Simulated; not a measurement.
Final energies of C2H4 (C=C) in kcal/mol relative to the state "singlet", each level at its own relaxed geometry (unnamed code in def2-TZVP; correlated levels with the program's default frozen cores; open shells unrestricted; singlets unrestricted at r2SCANh, unrestricted at CAM-B3LYP, restricted at MP2, restricted at CCSD(T)). These are local relaxations, not a global search.

The multiplicity alone is fixed; the levels may sit in different spatial states of the open shells.

CCSD(T) started from a stationary point reached with r2SCANh/def2-TZVP; MP2 started from a stationary point reached with r2SCANh/def2-TZVP, and so inherits that basin.

The structure taken as zero, at frozen-core CCSD(T)/def2-TZVP:

```xyz
6

C     -0.6676     0.0318    -0.0102
C      0.6677    -0.0318     0.0102
H     -1.2806    -0.8506     0.1457
H     -1.1889     0.9682    -0.1836
H      1.2806     0.8506    -0.1457
H      1.1890    -0.9682     0.1836
```
Charge 0, spin multiplicity 1.

```csv
state,ends at CCSD(T) as,r2SCANh,CAM-B3LYP,MP2,CCSD(T)
singlet,bonds of the start (D2h),0.0,0.0,0.0,0.0
triplet,bonds of the start (D2d),56.6,63.8,70.1,67.9
```
